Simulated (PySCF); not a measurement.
PySCF was given this input:
```python
from pyscf import gto, scf, mp

mol = gto.Mole()
mol.atom = '''
    Cl   -0.000000   -0.000000   -0.980432
    Cl    0.000000    0.000000    0.980432
'''
mol.basis = 'sto-3g'
mol.charge = 1
mol.spin = 3
mol.verbose = 4
mol.build()

mf = scf.UHF(mol)
mf.kernel()

pt = mp.MP2(mf)
pt.kernel()
print('E(MP2) = %.10f' % pt.e_tot)
```

What SCF-reference <S^2> does MP2/STO-3G give?

3.750

Predict the nuclear repulsion energy from MP2/STO-3G.

77.9923 Eh

Estimate the total energy that MP2/STO-3G returns for this input.

-908.633201 Ha

The input sets a quartet, which is an excited state of Cl2+: its ground state is a doublet. The 18 spin-up electrons fill all 18 orbitals of this minimal basis, so MP2 correlates only pairs of spin-down electrons here and misses all opposite-spin correlation.
